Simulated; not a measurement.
Born–Oppenheimer molecular dynamics of BH3O (5 atoms, charge 0, multiplicity 1). It starts from a relaxed structure.

All numbers below come from RKS PBE0-D4/def2-TZVP.

```json
{
 "ensemble": "NVT, Nosé–Hoover chain",
 "time step": "0.5 fs",
 "steps asked": "100",
 "set temperature": "300 K",
 "thermostat": "time constant 1 fs, chain length 1",
 "seed": "480661"
}
```

Frames 2.5 fs apart, positions in Å, forces in eV/Å.

Velocities at 15.0 fs (Å/ps):

```
B -6.77 -0.89 -1.73
H 13.35 7.09 -2.11
O 2.50 0.25 1.61
H 11.66 -8.92 -21.00
H 7.82 7.32 16.08
```

```xyz
5
Properties=species:S:1:pos:R:3:forces:R:3 time_fs=15.0 energy_less_start_eV=0.214 T=261
B -0.033 -0.042 -0.054 -0.17 -1.24 -1.05
H 0.030 -0.322 1.116 0.33 0.52 -0.03
O 0.940 -0.393 -0.956 0.55 1.05 1.40
H 1.786 -0.392 -0.472 -0.26 -0.61 -0.51
H -1.025 0.295 -0.604 -0.45 0.29 0.19
5
Properties=species:S:1:pos:R:3:forces:R:3 time_fs=17.5 energy_less_start_eV=0.139 T=320
B -0.048 -0.048 -0.061 1.11 -1.20 -0.57
H 0.069 -0.292 1.111 0.14 0.40 0.01
O 0.946 -0.391 -0.950 -0.50 0.97 0.68
H 1.808 -0.429 -0.530 0.10 -0.49 0.07
H -1.026 0.321 -0.566 -0.84 0.32 -0.19
5
Properties=species:S:1:pos:R:3:forces:R:3 time_fs=20.0 energy_less_start_eV=0.077 T=278
B -0.053 -0.057 -0.068 0.91 -0.62 -0.44
H 0.103 -0.251 1.108 0.00 0.25 0.02
O 0.949 -0.386 -0.944 -0.72 0.78 0.19
H 1.826 -0.479 -0.569 -0.04 -0.36 0.26
H -1.062 0.354 -0.546 -0.15 -0.05 -0.03
5
Properties=species:S:1:pos:R:3:forces:R:3 time_fs=22.5 energy_less_start_eV=0.067 T=295
B -0.054 -0.068 -0.076 0.29 0.10 -0.14
H 0.132 -0.202 1.106 -0.11 0.08 -0.02
O 0.949 -0.379 -0.937 -0.17 0.40 -0.15
H 1.836 -0.543 -0.588 -0.59 -0.14 0.19
H -1.102 0.378 -0.531 0.59 -0.44 0.13
5
Properties=species:S:1:pos:R:3:forces:R:3 time_fs=25.0 energy_less_start_eV=0.066 T=316
B -0.052 -0.078 -0.086 0.02 0.58 0.50
H 0.156 -0.148 1.103 -0.17 -0.11 -0.08
O 0.949 -0.371 -0.932 -0.13 0.05 -0.73
H 1.815 -0.616 -0.595 -0.35 -0.02 0.31
H -1.111 0.378 -0.510 0.63 -0.51 0.00
5
Properties=species:S:1:pos:R:3:forces:R:3 time_fs=27.5 energy_less_start_eV=0.066 T=274
B -0.050 -0.086 -0.092 0.26 0.71 1.12
H 0.170 -0.101 1.096 -0.16 -0.28 -0.02
O 0.948 -0.362 -0.929 -0.11 -0.23 -1.15
H 1.776 -0.689 -0.584 0.05 0.02 0.38
H -1.086 0.351 -0.490 -0.05 -0.22 -0.33
5
Properties=species:S:1:pos:R:3:forces:R:3 time_fs=30.0 energy_less_start_eV=0.091 T=324
B -0.047 -0.090 -0.092 0.47 0.68 1.29
H 0.174 -0.069 1.088 -0.11 -0.38 0.16
O 0.946 -0.354 -0.931 0.60 -0.77 -0.94
H 1.732 -0.763 -0.549 -0.21 0.36 0.05
H -1.064 0.307 -0.490 -0.75 0.11 -0.56
5
Properties=species:S:1:pos:R:3:forces:R:3 time_fs=32.5 energy_less_start_eV=0.098 T=287
B -0.041 -0.090 -0.085 -0.26 0.85 0.65
H 0.173 -0.056 1.088 -0.06 -0.39 0.29
O 0.947 -0.348 -0.936 0.77 -1.11 -0.45
H 1.675 -0.825 -0.508 -0.08 0.57 -0.24
H -1.078 0.264 -0.521 -0.38 0.08 -0.25
5
Properties=species:S:1:pos:R:3:forces:R:3 time_fs=35.0 energy_less_start_eV=0.126 T=285
B -0.036 -0.085 -0.075 -1.11 0.88 -0.27
H 0.167 -0.067 1.105 -0.05 -0.32 0.12
O 0.950 -0.346 -0.943 0.02 -0.77 -0.07
H 1.616 -0.854 -0.478 0.67 0.25 -0.11
H -1.114 0.225 -0.566 0.48 -0.04 0.33
5
Properties=species:S:1:pos:R:3:forces:R:3 time_fs=37.5 energy_less_start_eV=0.189 T=324
B -0.037 -0.074 -0.063 -1.06 0.36 -0.93
H 0.157 -0.103 1.134 -0.08 -0.15 -0.30
O 0.954 -0.347 -0.952 -0.40 -0.58 0.79
H 1.582 -0.872 -0.449 0.77 0.26 -0.26
H -1.130 0.173 -0.603 0.78 0.11 0.70
5
Properties=species:S:1:pos:R:3:forces:R:3 time_fs=40.0 energy_less_start_eV=0.228 T=284
B -0.044 -0.058 -0.054 0.01 -0.59 -1.11
H 0.139 -0.157 1.153 -0.07 0.10 -0.55
O 0.958 -0.351 -0.961 -0.41 -0.59 1.80
H 1.586 -0.876 -0.431 0.31 0.60 -0.65
H -1.106 0.117 -0.608 0.16 0.48 0.52
5
Properties=species:S:1:pos:R:3:forces:R:3 time_fs=42.5 energy_less_start_eV=0.261 T=314
B -0.052 -0.043 -0.049 1.52 -1.51 -1.01
H 0.113 -0.214 1.140 0.04 0.30 -0.31
O 0.961 -0.358 -0.963 -1.01 0.05 1.76
H 1.615 -0.845 -0.450 0.47 0.34 -0.32
H -1.071 0.084 -0.582 -1.01 0.83 -0.13
```

Of the whole run (50 fs, mean temperature of the second half 302 K): The conserved energy stayed within 0.39 meV per atom of its start (net change 0.072 meV per atom), so the integration is sound. A run of 0.05 ps of so small a system gives no equilibrium averages.

Run time: 99 s on 1 thread of Arm Neoverse V1, on a shared host, peak memory 0.1 GiB.
